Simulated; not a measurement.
in.yaml

```yaml
crystal:
  periodic: [false, false, false]
  atoms:
    - {symbol: Al, position_ang: [0.000000, 0.000000, 0.000000]}
    - {symbol: Be, position_ang: [0.000000, 0.000000, 2.412500]}
basis:
  gaussian: {orbitals: def2-SVP}
magnetization: {spin_polarized: false, initial_magnetization: 1}
correlation: {active_space: {window: {electrons: 1, orbitals: 7}}}
```

```sh
$ dft run in.yaml --threads 1 --pin off --events-out ev --progress --plain --max-ram 2393MiB
```

Log:

```
286 factors; integrals over basis functions are off by at most 4.5e-4 eV
mean field evaluation 1: about -6975.1075 eV, gradient 3.3e0 eV
mean field evaluation 2: about -6975.1338 eV, gradient 3.4e0 eV
mean field evaluation 4: about -6975.2985 eV, gradient 5.1e-1 eV
mean field evaluation 8: about -6975.3111 eV, gradient 3.9e-2 eV
mean field evaluation 16: about -6975.0252 eV, gradient 4.3e0 eV
mean field evaluation 32: about -6975.3110 eV, gradient 6.1e-4 eV
mean field evaluation 64: about -6975.3110 eV, gradient 1.8e-6 eV
mean field -6975.64527581 eV, -256.3502356239 hartree, gradient 8.0e-7 eV, S^2 0.750000; 6 other end points of the search recorded, 0 dependent functions left out
reference -6975.64527581 eV, -256.3502356239 hartree; 9, 8 occupied and 18, 19 virtual orbitals, 286 factors
state -6975.64527581 eV, -256.3502356239 hartree
Total energy: -6975.64527581 eV, -256.3502356239 hartree
```

Ran on 1 thread of AMD EPYC 7B13, shared host: 0.51 s wall, 0.09 GiB peak host memory.
